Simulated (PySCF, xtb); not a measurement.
phenol (C6H6O), SMILES c1cc(O)ccc1.

The structure is a stationary point at TPSSh-D3(BJ)/def2-SVP. The values are those of a single conformer.

Calculation: IEF-PCM-ωB97X/def2-SVP run with PySCF.

The values are the electrostatic part of the solvation free energy, E(continuum) − E(gas) at the gas-phase geometry, in a cavity of scaled van der Waals radii (PySCF's table); cavitation and dispersion terms are not included. In vacuum the orbital gap is 10.53 eV. The dipole moment in vacuum is 1.36 D.

| solvent | ε | ΔG(elec) (kcal/mol) | dipole (D) | gap (eV) |
|---|---|---|---|---|
| water | 78.36 | ___ | ___ | ___ |
| toluene | 2.37 | -2.7 | 1.56 | 10.53 |
| 1-octanol | 9.86 | -5.2 | 1.77 | 10.53 |

Question: Complete the blanks. (An estimate is asked for; the answer gives what the named calculation found.)

Answer: 
- water, ΔG(elec) (kcal/mol): -6.1
- water, dipole (D): 1.86
- water, gap (eV): 10.53

For comparison, GFN2-xTB/ALPB(water) (xtb, at the GFN2-xTB geometry, all terms of that model) gives -4.3 kcal/mol.
